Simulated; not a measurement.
## Molecular dynamics of CH$_{9}$AlSi

input.yaml

```yaml
crystal:
  periodic: [false, false, false]
  atoms:
    - { symbol: Al, position_ang: [-0.927207, -0.250026, -0.870492] }
    - { symbol: C, position_ang: [0.967761, 0.732273, -1.178816] }
    - { symbol: H, position_ang: [-0.8821, -1.694408, -1.489763] }
    - { symbol: H, position_ang: [-2.09687, 0.800306, -0.905726] }
    - { symbol: H, position_ang: [0.362448, 0.159612, 0.07864] }
    - { symbol: Si, position_ang: [-0.289202, -0.533015, 1.739367] }
    - { symbol: H, position_ang: [0.710784, 0.919174, -2.228229] }
    - { symbol: H, position_ang: [1.868781, 0.118785, -1.167255] }
    - { symbol: H, position_ang: [1.171254, 1.701484, -0.723117] }
    - { symbol: H, position_ang: [0.893756, -1.358626, 2.093256] }
    - { symbol: H, position_ang: [-1.511348, -1.302263, 2.095249] }
    - { symbol: H, position_ang: [-0.268156, 0.706705, 2.556886] }
magnetization:
  spin_polarized: true
basis:
  gaussian: { orbitals: def2-SVP }
hamiltonian:
  xc: hf
md:
  timestep: 0.5
  n_steps: 200
  ensemble: nve
  temperature: 100.0
  initial_velocities: maxwell_boltzmann
  seed: 9378
```

Command:

```bash
$ dft run input.yaml --threads 2 --pin off --max-ram 3072MiB --backend cpu --events-out ev --progress --plain --runs-dir out
```

It starts at the highest image of a converged band. Of that band: Neighbouring images differ by up to 2.1 eV, so the band resolves the path poorly. A vibrational analysis at the climbing image gives one clearly imaginary mode, 1776i cm⁻¹: a first-order saddle point.

Output, in part (one step line in 3, the closing report, with atoms numbered from 0):

```
md step     0: t =     0.00 fs  T =   100.0 K  F+E_penalty+E_count = -15609.66989399 eV  E_kin = 0.129260 eV  conserved = -15609.54063399 eV  (36 SCF iters)
md step     3: t =     1.50 fs  T =    86.4 K  F+E_penalty+E_count = -15609.65208220 eV  E_kin = 0.111713 eV  conserved = -15609.54036892 eV  (29 SCF iters)
md step     6: t =     3.00 fs  T =    68.7 K  F+E_penalty+E_count = -15609.62887768 eV  E_kin = 0.088744 eV  conserved = -15609.54013380 eV  (29 SCF iters)
md step     9: t =     4.50 fs  T =    69.1 K  F+E_penalty+E_count = -15609.62961005 eV  E_kin = 0.089338 eV  conserved = -15609.54027186 eV  (30 SCF iters)
md step    12: t =     6.00 fs  T =    78.6 K  F+E_penalty+E_count = -15609.64189162 eV  E_kin = 0.101662 eV  conserved = -15609.54022967 eV  (30 SCF iters)
md step    15: t =     7.50 fs  T =   104.4 K  F+E_penalty+E_count = -15609.67475263 eV  E_kin = 0.134931 eV  conserved = -15609.53982190 eV  (29 SCF iters)
md step    18: t =     9.00 fs  T =   186.1 K  F+E_penalty+E_count = -15609.78015621 eV  E_kin = 0.240511 eV  conserved = -15609.53964501 eV  (33 SCF iters)
md step    21: t =    10.50 fs  T =   345.8 K  F+E_penalty+E_count = -15609.98710465 eV  E_kin = 0.446973 eV  conserved = -15609.54013192 eV  (32 SCF iters)
md step    24: t =    12.00 fs  T =   537.2 K  F+E_penalty+E_count = -15610.23686374 eV  E_kin = 0.694324 eV  conserved = -15609.54254005 eV  (32 SCF iters)
md step    27: t =    13.50 fs  T =   578.3 K  F+E_penalty+E_count = -15610.29111469 eV  E_kin = 0.747500 eV  conserved = -15609.54361513 eV  (31 SCF iters)
md step    30: t =    15.00 fs  T =   523.9 K  F+E_penalty+E_count = -15610.21473935 eV  E_kin = 0.677137 eV  conserved = -15609.53760245 eV  (32 SCF iters)
md step    33: t =    16.50 fs  T =   809.4 K  F+E_penalty+E_count = -15610.59016601 eV  E_kin = 1.046253 eV  conserved = -15609.54391337 eV  (31 SCF iters)
md step    36: t =    18.00 fs  T =   966.3 K  F+E_penalty+E_count = -15610.79454139 eV  E_kin = 1.249031 eV  conserved = -15609.54551019 eV  (31 SCF iters)
md step    39: t =    19.50 fs  T =   807.8 K  F+E_penalty+E_count = -15610.58349376 eV  E_kin = 1.044207 eV  conserved = -15609.53928699 eV  (31 SCF iters)
md step    42: t =    21.00 fs  T =   860.4 K  F+E_penalty+E_count = -15610.65164878 eV  E_kin = 1.112110 eV  conserved = -15609.53953923 eV  (31 SCF iters)
md step    45: t =    22.50 fs  T =  1119.7 K  F+E_penalty+E_count = -15610.99171251 eV  E_kin = 1.447294 eV  conserved = -15609.54441834 eV  (31 SCF iters)
md step    48: t =    24.00 fs  T =  1139.4 K  F+E_penalty+E_count = -15611.01659810 eV  E_kin = 1.472815 eV  conserved = -15609.54378268 eV  (31 SCF iters)
md step    51: t =    25.50 fs  T =   983.3 K  F+E_penalty+E_count = -15610.80956617 eV  E_kin = 1.271015 eV  conserved = -15609.53855125 eV  (31 SCF iters)
md step    54: t =    27.00 fs  T =  1056.3 K  F+E_penalty+E_count = -15610.90727191 eV  E_kin = 1.365354 eV  conserved = -15609.54191799 eV  (31 SCF iters)
md step    57: t =    28.50 fs  T =  1122.4 K  F+E_penalty+E_count = -15610.99402736 eV  E_kin = 1.450754 eV  conserved = -15609.54327364 eV  (31 SCF iters)
md step    60: t =    30.00 fs  T =  1005.3 K  F+E_penalty+E_count = -15610.84056017 eV  E_kin = 1.299484 eV  conserved = -15609.54107587 eV  (31 SCF iters)
md step    63: t =    31.50 fs  T =   885.7 K  F+E_penalty+E_count = -15610.68441495 eV  E_kin = 1.144865 eV  conserved = -15609.53954959 eV  (27 SCF iters)
md step    66: t =    33.00 fs  T =   923.8 K  F+E_penalty+E_count = -15610.73350805 eV  E_kin = 1.194094 eV  conserved = -15609.53941412 eV  (27 SCF iters)
md step    69: t =    34.50 fs  T =  1127.9 K  F+E_penalty+E_count = -15610.99921955 eV  E_kin = 1.457979 eV  conserved = -15609.54124060 eV  (34 SCF iters)
md step    72: t =    36.00 fs  T =  1309.1 K  F+E_penalty+E_count = -15611.23598660 eV  E_kin = 1.692082 eV  conserved = -15609.54390414 eV  (31 SCF iters)
md step    75: t =    37.50 fs  T =  1248.5 K  F+E_penalty+E_count = -15611.15601405 eV  E_kin = 1.613773 eV  conserved = -15609.54224154 eV  (31 SCF iters)
md step    78: t =    39.00 fs  T =  1158.3 K  F+E_penalty+E_count = -15611.03542162 eV  E_kin = 1.497241 eV  conserved = -15609.53818102 eV  (27 SCF iters)
md step    81: t =    40.50 fs  T =  1353.3 K  F+E_penalty+E_count = -15611.29200753 eV  E_kin = 1.749264 eV  conserved = -15609.54274341 eV  (30 SCF iters)
md step    84: t =    42.00 fs  T =  1476.2 K  F+E_penalty+E_count = -15611.45160704 eV  E_kin = 1.908079 eV  conserved = -15609.54352836 eV  (30 SCF iters)
md step    87: t =    43.50 fs  T =  1380.6 K  F+E_penalty+E_count = -15611.32551572 eV  E_kin = 1.784619 eV  conserved = -15609.54089708 eV  (31 SCF iters)
md step    90: t =    45.00 fs  T =  1283.5 K  F+E_penalty+E_count = -15611.19872173 eV  E_kin = 1.659034 eV  conserved = -15609.53968776 eV  (31 SCF iters)
md step    93: t =    46.50 fs  T =  1315.7 K  F+E_penalty+E_count = -15611.24053975 eV  E_kin = 1.700669 eV  conserved = -15609.53987105 eV  (31 SCF iters)
md step    96: t =    48.00 fs  T =  1463.3 K  F+E_penalty+E_count = -15611.43215103 eV  E_kin = 1.891408 eV  conserved = -15609.54074336 eV  (32 SCF iters)
md step    99: t =    49.50 fs  T =  1624.0 K  F+E_penalty+E_count = -15611.64180308 eV  E_kin = 2.099172 eV  conserved = -15609.54263150 eV  (30 SCF iters)
md step   102: t =    51.00 fs  T =  1621.4 K  F+E_penalty+E_count = -15611.63919359 eV  E_kin = 2.095883 eV  conserved = -15609.54331103 eV  (30 SCF iters)
md step   105: t =    52.50 fs  T =  1455.4 K  F+E_penalty+E_count = -15611.42061809 eV  E_kin = 1.881254 eV  conserved = -15609.53936388 eV  (31 SCF iters)
md step   108: t =    54.00 fs  T =  1466.9 K  F+E_penalty+E_count = -15611.43632388 eV  E_kin = 1.896169 eV  conserved = -15609.54015500 eV  (31 SCF iters)
md step   111: t =    55.50 fs  T =  1598.8 K  F+E_penalty+E_count = -15611.60993201 eV  E_kin = 2.066578 eV  conserved = -15609.54335358 eV  (31 SCF iters)
md step   114: t =    57.00 fs  T =  1545.2 K  F+E_penalty+E_count = -15611.53961045 eV  E_kin = 1.997350 eV  conserved = -15609.54226010 eV  (31 SCF iters)
md step   117: t =    58.50 fs  T =  1355.9 K  F+E_penalty+E_count = -15611.29297193 eV  E_kin = 1.752588 eV  conserved = -15609.54038369 eV  (33 SCF iters)
md step   120: t =    60.00 fs  T =  1210.0 K  F+E_penalty+E_count = -15611.10367999 eV  E_kin = 1.564105 eV  conserved = -15609.53957464 eV  (28 SCF iters)
md step   123: t =    61.50 fs  T =  1195.8 K  F+E_penalty+E_count = -15611.08561767 eV  E_kin = 1.545743 eV  conserved = -15609.53987447 eV  (28 SCF iters)
md step   126: t =    63.00 fs  T =  1287.2 K  F+E_penalty+E_count = -15611.20449691 eV  E_kin = 1.663846 eV  conserved = -15609.54065090 eV  (24 SCF iters)
md step   129: t =    64.50 fs  T =  1397.0 K  F+E_penalty+E_count = -15611.34792768 eV  E_kin = 1.805788 eV  conserved = -15609.54213965 eV  (23 SCF iters)
md step   132: t =    66.00 fs  T =  1386.9 K  F+E_penalty+E_count = -15611.33568435 eV  E_kin = 1.792719 eV  conserved = -15609.54296535 eV  (23 SCF iters)
md step   135: t =    67.50 fs  T =  1246.2 K  F+E_penalty+E_count = -15611.15022357 eV  E_kin = 1.610781 eV  conserved = -15609.53944215 eV  (24 SCF iters)
md step   138: t =    69.00 fs  T =  1291.2 K  F+E_penalty+E_count = -15611.20865789 eV  E_kin = 1.668977 eV  conserved = -15609.53968059 eV  (24 SCF iters)
md step   141: t =    70.50 fs  T =  1505.9 K  F+E_penalty+E_count = -15611.48951851 eV  E_kin = 1.946494 eV  conserved = -15609.54302441 eV  (24 SCF iters)
md step   144: t =    72.00 fs  T =  1576.0 K  F+E_penalty+E_count = -15611.57958711 eV  E_kin = 2.037160 eV  conserved = -15609.54242692 eV  (24 SCF iters)
md step   147: t =    73.50 fs  T =  1500.3 K  F+E_penalty+E_count = -15611.48015231 eV  E_kin = 1.939336 eV  conserved = -15609.54081656 eV  (24 SCF iters)
md step   150: t =    75.00 fs  T =  1429.9 K  F+E_penalty+E_count = -15611.38809699 eV  E_kin = 1.848273 eV  conserved = -15609.53982405 eV  (24 SCF iters)
md step   153: t =    76.50 fs  T =  1467.8 K  F+E_penalty+E_count = -15611.43726654 eV  E_kin = 1.897309 eV  conserved = -15609.53995769 eV  (24 SCF iters)
md step   156: t =    78.00 fs  T =  1601.6 K  F+E_penalty+E_count = -15611.61127407 eV  E_kin = 2.070206 eV  conserved = -15609.54106815 eV  (23 SCF iters)
md step   159: t =    79.50 fs  T =  1713.9 K  F+E_penalty+E_count = -15611.75820516 eV  E_kin = 2.215379 eV  conserved = -15609.54282597 eV  (23 SCF iters)
md step   162: t =    81.00 fs  T =  1654.1 K  F+E_penalty+E_count = -15611.68068063 eV  E_kin = 2.138069 eV  conserved = -15609.54261212 eV  (31 SCF iters)
md step   165: t =    82.50 fs  T =  1504.9 K  F+E_penalty+E_count = -15611.48419970 eV  E_kin = 1.945251 eV  conserved = -15609.53894863 eV  (33 SCF iters)
md step   168: t =    84.00 fs  T =  1566.7 K  F+E_penalty+E_count = -15611.56640995 eV  E_kin = 2.025136 eV  conserved = -15609.54127383 eV  (31 SCF iters)
md step   171: t =    85.50 fs  T =  1661.2 K  F+E_penalty+E_count = -15611.69053146 eV  E_kin = 2.147223 eV  conserved = -15609.54330892 eV  (31 SCF iters)
md step   174: t =    87.00 fs  T =  1560.8 K  F+E_penalty+E_count = -15611.55928521 eV  E_kin = 2.017522 eV  conserved = -15609.54176313 eV  (32 SCF iters)
md step   177: t =    88.50 fs  T =  1366.3 K  F+E_penalty+E_count = -15611.30638031 eV  E_kin = 1.766022 eV  conserved = -15609.54035847 eV  (32 SCF iters)
md step   180: t =    90.00 fs  T =  1220.3 K  F+E_penalty+E_count = -15611.11689764 eV  E_kin = 1.577299 eV  conserved = -15609.53959891 eV  (28 SCF iters)
md step   183: t =    91.50 fs  T =  1202.5 K  F+E_penalty+E_count = -15611.09418378 eV  E_kin = 1.554389 eV  conserved = -15609.53979450 eV  (26 SCF iters)
md step   186: t =    93.00 fs  T =  1290.2 K  F+E_penalty+E_count = -15611.20876102 eV  E_kin = 1.667703 eV  conserved = -15609.54105758 eV  (31 SCF iters)
md step   189: t =    94.50 fs  T =  1357.0 K  F+E_penalty+E_count = -15611.29654183 eV  E_kin = 1.754031 eV  conserved = -15609.54251085 eV  (23 SCF iters)
md step   192: t =    96.00 fs  T =  1284.2 K  F+E_penalty+E_count = -15611.20179555 eV  E_kin = 1.659998 eV  conserved = -15609.54179758 eV  (23 SCF iters)
md step   195: t =    97.50 fs  T =  1192.1 K  F+E_penalty+E_count = -15611.07958597 eV  E_kin = 1.540911 eV  conserved = -15609.53867455 eV  (24 SCF iters)
md step   198: t =    99.00 fs  T =  1334.8 K  F+E_penalty+E_count = -15611.26654232 eV  E_kin = 1.725358 eV  conserved = -15609.54118401 eV  (24 SCF iters)
md step   200: t =   100.00 fs  T =  1470.3 K  F+E_penalty+E_count = -15611.44341997 eV  E_kin = 1.900519 eV  conserved = -15609.54290069 eV  (26 SCF iters)
Total energy: -15611.44341997 eV, -573.7099638675 hartree
Atom 0 at    -0.818610     0.052730    -1.929592 Å, force     0.022195     0.653331     0.973748 eV/Å
Atom 1 at     0.778832     0.951557    -2.637871 Å, force    -0.179041     0.058680     1.457473 eV/Å
Atom 2 at    -0.784184    -1.362108    -1.235923 Å, force     0.081886    -0.393837    -0.493366 eV/Å
Atom 3 at    -1.894925     0.967104    -1.178922 Å, force    -0.160528     0.009567    -0.487716 eV/Å
Atom 4 at     0.735295    -0.219155     2.571576 Å, force     0.732486     0.703951    -0.970726 eV/Å
Atom 5 at    -0.293328    -0.897246     3.286097 Å, force    -0.346677    -0.189367     0.988764 eV/Å
Atom 6 at     1.137125     1.137186    -3.632221 Å, force    -0.023874    -0.096824    -0.616922 eV/Å
Atom 7 at     1.515045     0.329436    -2.096543 Å, force     0.206685     0.256414    -0.353362 eV/Å
Atom 8 at     0.747936     1.922660    -2.087404 Å, force     0.056834    -0.487203    -0.480234 eV/Å
Atom 9 at     0.493985    -1.919417     4.050126 Å, force    -0.561688     0.064538     0.068500 eV/Å
Atom 10 at    -1.297587    -1.511268     2.388827 Å, force     0.052552    -0.033891     0.057169 eV/Å
Atom 11 at    -0.944820     0.137650     4.170258 Å, force     0.119171    -0.545359    -0.143328 eV/Å
Dipole moment:     0.000149    -0.053338    -0.349709 e Å
```

The run went to its last step. The conserved energy stayed within 0.49 meV per atom of its start (net change -0.19 meV per atom), so the integration is sound. The system heated up, since it started high on the potential surface and ran downhill. A run of 0.1 ps of so small a system gives no equilibrium averages. The orbitals stay closed-shell, which can raise the energy where a bond breaks towards radicals; this wasn't checked here.

The step under study would form Al1–Si6, C2–H5 and break Al1–C2, H5–Si6. These pairs go: Al1–Si6 2.70 → 5.33 Å, C2–H5 1.51 → 5.34 Å, Al1–C2 2.16 → 1.97 Å, H5–Si6 1.91 → 1.42 Å. In the last frame they stand as before the step (other bonds may differ from the relaxed reactants and products). Also parted: Al1–H5 1.65 → 4.77 Å. It ends as CH5Al + H4Si. Pairs count as bonded within 1.25 times the sum of covalent radii (0.12 Å more for H–H).

Last frame:

```xyz
12
Properties=species:S:1:pos:R:3
Al -0.819 0.053 -1.930
C 0.779 0.952 -2.638
H -0.784 -1.362 -1.236
H -1.895 0.967 -1.179
H 0.735 -0.219 2.572
Si -0.293 -0.897 3.286
H 1.137 1.137 -3.632
H 1.515 0.329 -2.096
H 0.748 1.923 -2.087
H 0.494 -1.919 4.050
H -1.298 -1.511 2.389
H -0.945 0.138 4.170
```

Run time: 2.6 min on 2 threads of Arm Neoverse V2, with other jobs on the host, peak memory 0.2 GiB.
